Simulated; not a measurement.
# C₃H₄O₂: geometry at several levels, part 3 of 4

Aim: geometry at several levels, for C₃H₄O₂, with the cost of each level.

Gaussian bases. Earlier steps stand in the parts before.

## 4. Relaxation, LDA/def2-SVP

The input, input.yaml:

```yaml
crystal:
  periodic: [false, false, false]
  atoms:
    - { symbol: C, position_ang: [0.9953386, 0.66282927, -1.70787844] }
    - { symbol: C, position_ang: [1.10856772, -0.67398411, -1.69379364] }
    - { symbol: O, position_ang: [-0.23310595, -1.19453732, 1.26852797] }
    - { symbol: C, position_ang: [-0.64922252, -0.11885212, 1.04742483] }
    - { symbol: O, position_ang: [-1.07504673, 0.95619699, 0.84232897] }
    - { symbol: H, position_ang: [1.73405967, 1.31233322, -1.20981869] }
    - { symbol: H, position_ang: [0.15894132, 1.17042442, -2.21533013] }
    - { symbol: H, position_ang: [0.37032246, -1.32346804, -2.19260803] }
    - { symbol: H, position_ang: [1.94170543, -1.18189231, -1.18132284] }
basis:
  gaussian: { orbitals: def2-SVP }
hamiltonian:
  xc: lda
relax:
  f_tol: 0.002
  max_steps: 150
```

On the command line:

```console
dft run input.yaml --threads 4 --pin off --max-ram 10240MiB --backend cpu --events-out ev --progress --plain --runs-dir out
```

Standard output:

```text
Warning: RAYON_NUM_THREADS=4 ignored (pool sized by the plan → 4); use --threads N
The last accepted step is kept in <dir> (removed where the run ends without a failure and the disk answers)
Engine: dft, x86_64-unknown-linux-gnu
Functional definition: SPW92
  exchange = slater_x
  correlation = pw_c
992 factors; their error is unknown
mean field evaluation 1: about -7196.1193 eV, gradient 6.6e1 eV
mean field evaluation 2: about -7180.5070 eV, gradient 1.1e2 eV
mean field evaluation 4: about -7205.7522 eV, gradient 5.1e0 eV
mean field evaluation 8: about -7205.7697 eV, gradient 1.3e-1 eV
mean field evaluation 16: about -7205.7697 eV, gradient 2.7e-5 eV
mean field -7205.76971855 eV, -264.8071529104 hartree, gradient 2.7e-5 eV, S^2 0.000000; 0 other end points of the search recorded, 0 dependent functions left out
the calculation of the forces begins
reference -7205.76974439 eV, -264.8071538603 hartree; 19, 19 occupied and 71, 71 virtual orbitals, 992 factors
relax step   1: F+E_penalty+E_count = -7205.76971855 eV  Δ(F+E_penalty+E_count) = +0.000e0 eV  max|allowed force component| = 7.581e-1 eV/Å  Δτ_max = 0.0000 Å  (26 SCF iters, accepted)
these checks for a lower state are left out or cut short: starts, cluster_reference, orbital_swaps, neighbouring_geometries, increment
992 factors; their error is unknown
mean field -7205.79062496 eV, -264.8079212070 hartree, gradient 1.7e-5 eV, S^2 0.000000; 0 other end points of the search recorded, 0 dependent functions left out
the calculation of the forces begins
reference -7205.79065033 eV, -264.8079221393 hartree; 19, 19 occupied and 71, 71 virtual orbitals, 992 factors
relax step   2: F+E_penalty+E_count = -7205.79062496 eV  Δ(F+E_penalty+E_count) = -2.091e-2 eV  max|allowed force component| = 1.888e-1 eV/Å  Δτ_max = 0.1940 Å  (29 SCF iters, accepted)
these checks for a lower state are left out or cut short: starts, cluster_reference, orbital_swaps, neighbouring_geometries, increment
992 factors; their error is unknown
mean field -7205.79816890 eV, -264.8081984418 hartree, gradient 2.1e-5 eV, S^2 0.000000; 0 other end points of the search recorded, 0 dependent functions left out
the calculation of the forces begins
reference -7205.79819415 eV, -264.8081993696 hartree; 19, 19 occupied and 71, 71 virtual orbitals, 992 factors
relax step   3: F+E_penalty+E_count = -7205.79816890 eV  Δ(F+E_penalty+E_count) = -7.544e-3 eV  max|allowed force component| = 5.902e-2 eV/Å  Δτ_max = 0.0381 Å  (29 SCF iters, accepted)
these checks for a lower state are left out or cut short: starts, cluster_reference, orbital_swaps, neighbouring_geometries, increment
992 factors; their error is unknown
mean field evaluation 32: about -7205.8385 eV, gradient 5.1e-3 eV
mean field -7205.79958153 eV, -264.8082503547 hartree, gradient 1.1e-5 eV, S^2 0.000000; 0 other end points of the search recorded, 0 dependent functions left out
the calculation of the forces begins
reference -7205.79960682 eV, -264.8082512844 hartree; 19, 19 occupied and 71, 71 virtual orbitals, 992 factors
relax step   4: F+E_penalty+E_count = -7205.79958153 eV  Δ(F+E_penalty+E_count) = -1.413e-3 eV  max|allowed force component| = 5.395e-2 eV/Å  Δτ_max = 0.0190 Å  (31 SCF iters, accepted)
these checks for a lower state are left out or cut short: starts, cluster_reference, orbital_swaps, neighbouring_geometries, increment
992 factors; their error is unknown
mean field -7205.80090438 eV, -264.8082989687 hartree, gradient 2.3e-5 eV, S^2 0.000000; 0 other end points of the search recorded, 0 dependent functions left out
the calculation of the forces begins
reference -7205.80092961 eV, -264.8082998959 hartree; 19, 19 occupied and 71, 71 virtual orbitals, 992 factors
relax step   5: F+E_penalty+E_count = -7205.80090438 eV  Δ(F+E_penalty+E_count) = -1.323e-3 eV  max|allowed force component| = 3.088e-2 eV/Å  Δτ_max = 0.0622 Å  (28 SCF iters, accepted)
these checks for a lower state are left out or cut short: starts, cluster_reference, orbital_swaps, neighbouring_geometries, increment
992 factors; their error is unknown
mean field -7205.78686605 eV, -264.8077830695 hartree, gradient 2.6e-5 eV, S^2 0.000000; 0 other end points of the search recorded, 0 dependent functions left out
the calculation of the forces begins
reference -7205.78689132 eV, -264.8077839984 hartree; 19, 19 occupied and 71, 71 virtual orbitals, 992 factors
relax step   6: F+E_penalty+E_count = -7205.78686605 eV  Δ(F+E_penalty+E_count) = +1.404e-2 eV  max|allowed force component| = 4.669e-1 eV/Å  Δτ_max = 0.0601 Å  (30 SCF iters, rejected (line search))
these checks for a lower state are left out or cut short: starts, cluster_reference, orbital_swaps, neighbouring_geometries, increment
992 factors; their error is unknown
mean field -7205.80143447 eV, -264.8083184491 hartree, gradient 2.0e-5 eV, S^2 0.000000; 0 other end points of the search recorded, 0 dependent functions left out
the calculation of the forces begins
reference -7205.80145970 eV, -264.8083193764 hartree; 19, 19 occupied and 71, 71 virtual orbitals, 992 factors
relax step   7: F+E_penalty+E_count = -7205.80143447 eV  Δ(F+E_penalty+E_count) = -5.301e-4 eV  max|allowed force component| = 1.310e-2 eV/Å  Δτ_max = 0.0301 Å  (28 SCF iters, accepted)
these checks for a lower state are left out or cut short: starts, cluster_reference, orbital_swaps, neighbouring_geometries, increment
992 factors; their error is unknown
mean field evaluation 64: about -7205.8003 eV, gradient 1.2e-5 eV
mean field -7205.80027458 eV, -264.8082758241 hartree, gradient 1.2e-5 eV, S^2 0.000000; 0 other end points of the search recorded, 0 dependent functions left out
the calculation of the forces begins
reference -7205.80029998 eV, -264.8082767574 hartree; 19, 19 occupied and 71, 71 virtual orbitals, 992 factors
relax step   8: F+E_penalty+E_count = -7205.80027458 eV  Δ(F+E_penalty+E_count) = +1.160e-3 eV  max|allowed force component| = 4.777e-1 eV/Å  Δτ_max = 0.0976 Å  (29 SCF iters, rejected (line search))
these checks for a lower state are left out or cut short: starts, cluster_reference, orbital_swaps, neighbouring_geometries, increment
992 factors; their error is unknown
mean field -7205.80204973 eV, -264.8083410596 hartree, gradient 2.1e-5 eV, S^2 0.000000; 0 other end points of the search recorded, 0 dependent functions left out
the calculation of the forces begins
reference -7205.80207502 eV, -264.8083419890 hartree; 19, 19 occupied and 71, 71 virtual orbitals, 992 factors
relax step   9: F+E_penalty+E_count = -7205.80204973 eV  Δ(F+E_penalty+E_count) = -6.153e-4 eV  max|allowed force component| = 3.527e-3 eV/Å  Δτ_max = 0.0465 Å  (28 SCF iters, accepted)
these checks for a lower state are left out or cut short: starts, cluster_reference, orbital_swaps, neighbouring_geometries, increment
992 factors; their error is unknown
mean field -7205.80231518 eV, -264.8083508146 hartree, gradient 1.5e-5 eV, S^2 0.000000; 0 other end points of the search recorded, 0 dependent functions left out
the calculation of the forces begins
reference -7205.80234057 eV, -264.8083517476 hartree; 19, 19 occupied and 71, 71 virtual orbitals, 992 factors
relax step  10: F+E_penalty+E_count = -7205.80231518 eV  Δ(F+E_penalty+E_count) = -2.654e-4 eV  max|allowed force component| = 1.382e-1 eV/Å  Δτ_max = 0.0500 Å  (29 SCF iters, accepted)
these checks for a lower state are left out or cut short: starts, cluster_reference, orbital_swaps, neighbouring_geometries, increment
992 factors; their error is unknown
mean field -7205.80251496 eV, -264.8083581564 hartree, gradient 9.7e-6 eV, S^2 0.000000; 0 other end points of the search recorded, 0 dependent functions left out
the calculation of the forces begins
reference -7205.80254038 eV, -264.8083590907 hartree; 19, 19 occupied and 71, 71 virtual orbitals, 992 factors
relax step  11: F+E_penalty+E_count = -7205.80251496 eV  Δ(F+E_penalty+E_count) = -1.998e-4 eV  max|allowed force component| = 8.395e-2 eV/Å  Δτ_max = 0.0265 Å  (30 SCF iters, accepted)
these checks for a lower state are left out or cut short: starts, cluster_reference, orbital_swaps, neighbouring_geometries, increment
992 factors; their error is unknown
mean field -7205.80262022 eV, -264.8083620248 hartree, gradient 2.4e-5 eV, S^2 0.000000; 0 other end points of the search recorded, 0 dependent functions left out
the calculation of the forces begins
reference -7205.80264574 eV, -264.8083629624 hartree; 19, 19 occupied and 71, 71 virtual orbitals, 992 factors
relax step  12: F+E_penalty+E_count = -7205.80262022 eV  Δ(F+E_penalty+E_count) = -1.053e-4 eV  max|allowed force component| = 8.937e-2 eV/Å  Δτ_max = 0.0492 Å  (29 SCF iters, accepted)
these checks for a lower state are left out or cut short: starts, cluster_reference, orbital_swaps, neighbouring_geometries, increment
992 factors; their error is unknown
mean field evaluation 96: about -7205.8027 eV, gradient 2.0e-1 eV
mean field -7205.80275148 eV, -264.8083668483 hartree, gradient 1.3e-5 eV, S^2 0.000000; 0 other end points of the search recorded, 0 dependent functions left out
the calculation of the forces begins
reference -7205.80277698 eV, -264.8083677854 hartree; 19, 19 occupied and 71, 71 virtual orbitals, 992 factors
relax step  13: F+E_penalty+E_count = -7205.80275148 eV  Δ(F+E_penalty+E_count) = -1.313e-4 eV  max|allowed force component| = 3.240e-2 eV/Å  Δτ_max = 0.0113 Å  (31 SCF iters, accepted)
these checks for a lower state are left out or cut short: starts, cluster_reference, orbital_swaps, neighbouring_geometries, increment
992 factors; their error is unknown
mean field -7205.80279499 eV, -264.8083684473 hartree, gradient 2.0e-5 eV, S^2 0.000000; 0 other end points of the search recorded, 0 dependent functions left out
the calculation of the forces begins
reference -7205.80282050 eV, -264.8083693848 hartree; 19, 19 occupied and 71, 71 virtual orbitals, 992 factors
relax step  14: F+E_penalty+E_count = -7205.80279499 eV  Δ(F+E_penalty+E_count) = -4.351e-5 eV  max|allowed force component| = 8.341e-3 eV/Å  Δτ_max = 0.0057 Å  (31 SCF iters, accepted)
these checks for a lower state are left out or cut short: starts, cluster_reference, orbital_swaps, neighbouring_geometries, increment
992 factors; their error is unknown
mean field -7205.80280168 eV, -264.8083686932 hartree, gradient 2.1e-5 eV, S^2 0.000000; 0 other end points of the search recorded, 0 dependent functions left out
the calculation of the forces begins
reference -7205.80282720 eV, -264.8083696310 hartree; 19, 19 occupied and 71, 71 virtual orbitals, 992 factors
relax step  15: F+E_penalty+E_count = -7205.80280168 eV  Δ(F+E_penalty+E_count) = -6.690e-6 eV  max|allowed force component| = 2.042e-3 eV/Å  Δτ_max = 0.0040 Å  (31 SCF iters, accepted)
these checks for a lower state are left out or cut short: starts, cluster_reference, orbital_swaps, neighbouring_geometries, increment
992 factors; their error is unknown
mean field -7205.80280591 eV, -264.8083688485 hartree, gradient 1.7e-5 eV, S^2 0.000000; 0 other end points of the search recorded, 0 dependent functions left out
the calculation of the forces begins
reference -7205.80283144 eV, -264.8083697868 hartree; 19, 19 occupied and 71, 71 virtual orbitals, 992 factors
relax step  16: F+E_penalty+E_count = -7205.80280591 eV  Δ(F+E_penalty+E_count) = -4.226e-6 eV  max|allowed force component| = 4.894e-3 eV/Å  Δτ_max = 0.0068 Å  (31 SCF iters, accepted)
these checks for a lower state are left out or cut short: starts, cluster_reference, orbital_swaps, neighbouring_geometries, increment
992 factors; their error is unknown
mean field evaluation 128: about -7205.8028 eV, gradient 1.4e-5 eV
mean field -7205.80280692 eV, -264.8083688856 hartree, gradient 1.4e-5 eV, S^2 0.000000; 0 other end points of the search recorded, 0 dependent functions left out
the calculation of the forces begins
reference -7205.80283246 eV, -264.8083698242 hartree; 19, 19 occupied and 71, 71 virtual orbitals, 992 factors
relax step  17: F+E_penalty+E_count = -7205.80280692 eV  Δ(F+E_penalty+E_count) = -1.011e-6 eV  max|allowed force component| = 4.759e-3 eV/Å  Δτ_max = 0.0033 Å  (31 SCF iters, accepted)
these checks for a lower state are left out or cut short: starts, cluster_reference, orbital_swaps, neighbouring_geometries, increment
992 factors; their error is unknown
mean field -7205.80280741 eV, -264.8083689036 hartree, gradient 1.6e-5 eV, S^2 0.000000; 0 other end points of the search recorded, 0 dependent functions left out
the calculation of the forces begins
reference -7205.80283295 eV, -264.8083698423 hartree; 19, 19 occupied and 71, 71 virtual orbitals, 992 factors
relax step  18: F+E_penalty+E_count = -7205.80280741 eV  Δ(F+E_penalty+E_count) = -4.896e-7 eV  max|allowed force component| = 2.155e-3 eV/Å  Δτ_max = 0.0020 Å  (22 SCF iters, accepted)
these checks for a lower state are left out or cut short: starts, cluster_reference, orbital_swaps, neighbouring_geometries, increment
992 factors; their error is unknown
mean field -7205.80280754 eV, -264.8083689086 hartree, gradient 3.6e-5 eV, S^2 0.000000; 0 other end points of the search recorded, 0 dependent functions left out
the calculation of the forces begins
reference -7205.80283308 eV, -264.8083698472 hartree; 19, 19 occupied and 71, 71 virtual orbitals, 992 factors
relax step  19: F+E_penalty+E_count = -7205.80280754 eV  Δ(F+E_penalty+E_count) = -1.346e-7 eV  max|allowed force component| = 5.727e-4 eV/Å  Δτ_max = 0.0005 Å  (19 SCF iters, accepted)
992 factors; their error is unknown
mean field -7205.80280754 eV, -264.8083689086 hartree, gradient 3.6e-5 eV, S^2 0.000000; 1 other end points of the search recorded, 0 dependent functions left out
the calculation of the forces begins
reference -7205.80283308 eV, -264.8083698472 hartree; 19, 19 occupied and 71, 71 virtual orbitals, 992 factors
Total energy: -7205.80283308 eV, -264.8083698472 hartree
Atom 0 at     0.914346     0.651871    -1.657777 Å, force     0.000315     0.000141     0.000033 eV/Å
Atom 1 at     1.102695    -0.667723    -1.596045 Å, force    -0.000573    -0.000351     0.000427 eV/Å
Atom 2 at    -0.404171    -1.268404     0.962871 Å, force     0.000073     0.000382    -0.000144 eV/Å
Atom 3 at    -0.560616    -0.114063     0.896839 Å, force     0.000001     0.000057    -0.000123 eV/Å
Atom 4 at    -0.732263     1.039255     0.855237 Å, force    -0.000043    -0.000283     0.000177 eV/Å
Atom 5 at     1.618383     1.362668    -1.188890 Å, force    -0.000195    -0.000106    -0.000156 eV/Å
Atom 6 at     0.044863     1.091792    -2.178556 Å, force     0.000018     0.000010     0.000065 eV/Å
Atom 7 at     0.397388    -1.378613    -2.062878 Å, force     0.000307     0.000134    -0.000120 eV/Å
Atom 8 at     1.970935    -1.107732    -1.073272 Å, force     0.000096     0.000016    -0.000160 eV/Å
Dipole moment:     0.021148     0.001462    -0.034017 e Å
```

Run time: 15 s. Hardware: 4 threads of Intel Xeon at 2.70GHz, shared host; peak memory 0.14 GiB.

The steps of the relaxation:

| step | E - E(step 1) (eV) | largest force component (eV/Å) |
| --- | --- | --- |
| 1 | 0.0000 | 0.7581 |
| 2 | -0.0209 | 0.1888 |
| 3 | -0.0284 | 0.0590 |
| 4 | -0.0299 | 0.0540 |
| 5 | -0.0312 | 0.0309 |
| 6 | -0.0171 | 0.4669 |
| 7 | -0.0317 | 0.0131 |
| 8 | -0.0306 | 0.4777 |
| 9 | -0.0323 | 0.0035 |
| 10 | -0.0326 | 0.1382 |
| 11 | -0.0328 | 0.0839 |
| 12 | -0.0329 | 0.0894 |
| 13 | -0.0330 | 0.0324 |
| 14 | -0.0331 | 0.0083 |
| 15 | -0.0331 | 0.0020 |
| 16 | -0.0331 | 0.0049 |
| 17 | -0.0331 | 0.0048 |
| 18 | -0.0331 | 0.0022 |
| 19 | -0.0331 | 0.0006 |

Step 1 is the start. Steps 6, 8 were tried and not accepted.

Before: Bond lengths: C1–C2 1.342 Å, O3–C4 1.174 Å, C4–O5 1.174 Å, C1–H6 1.103 Å, C1–H7 1.102 Å, C2–H8 1.103 Å, C2–H9 1.102 Å. Angles: C1–C2–H8 121.7°, C1–C2–H9 121.9°, H8–C2–H9 116.4°, C2–C1–H6 121.7°, C2–C1–H7 121.9°, H6–C1–H7 116.4°, O3–C4–O5 179.1°.

After: Bond lengths: C1–C2 1.334 Å, O3–C4 1.167 Å, C4–O5 1.167 Å, C1–H6 1.105 Å, C1–H7 1.105 Å, C2–H8 1.105 Å, C2–H9 1.105 Å. Angles: C1–C2–H8 121.8°, C1–C2–H9 121.8°, H8–C2–H9 116.4°, C2–C1–H6 121.8°, C2–C1–H7 121.8°, H6–C1–H7 116.4°, O3–C4–O5 178.6°.

(Continued in part 4 of 4.)
